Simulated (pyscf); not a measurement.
Thermochemistry of product channels of [Cl–Hf(Cl)–Cl]• (SMILES [Cl][Hf]([Cl])[Cl]) + H₂ (SMILES [H][H]) on the doublet surface, in kcal/mol, from ωB97M-D3(BJ)/def2-TZVP energies (ideal gas, 1 atm, RRHO with modes under 100 cm⁻¹ raised to 100, one conformer, R ln 2 for rigid chiral ones). Optimised with ωB97X-D3(BJ)/def2-SVP in PySCF.

| products | ΔE | ΔH(298 K) | ΔG(600 K) | ΔG(900 K) |
|---|---|---|---|---|
| HCl (SMILES Cl) + Cl–Hf–Cl (SMILES [Cl][Hf][Cl]) [singlet] + H• (SMILES [H]) | (withheld) | +117.5 | +99.7 | +90.9 |
| Cl• (SMILES [Cl]) + Cl–HfH₂–Cl (SMILES [Cl][HfH2][Cl]) | +74.9 | +74.7 | +74.3 | +74.2 |
| HCl (SMILES Cl) + [Cl–HfH–Cl]• (SMILES [Cl][HfH][Cl]) | +48.1 | +47.9 | +43.0 | +40.9 |

### Question
Some entries are withheld; supply them.

### Answer

- HCl (SMILES Cl) + Cl–Hf–Cl (SMILES [Cl][Hf][Cl]) [singlet] + H• (SMILES [H]), ΔE: +119.9

These are energies of the channels, which say nothing of barriers. A restricted singlet here is unstable towards spin polarisation, as is usual where a triplet lies low; its energy is less safe. Left out: orbital degeneracy and the spin-orbit lowering of Cl. Open-shell species with a d-block atom are single-reference here; other states, and whether the spin sits on metal or ligand, were not checked. Elements past Kr carry the def2 core potentials, without spin-orbit coupling.
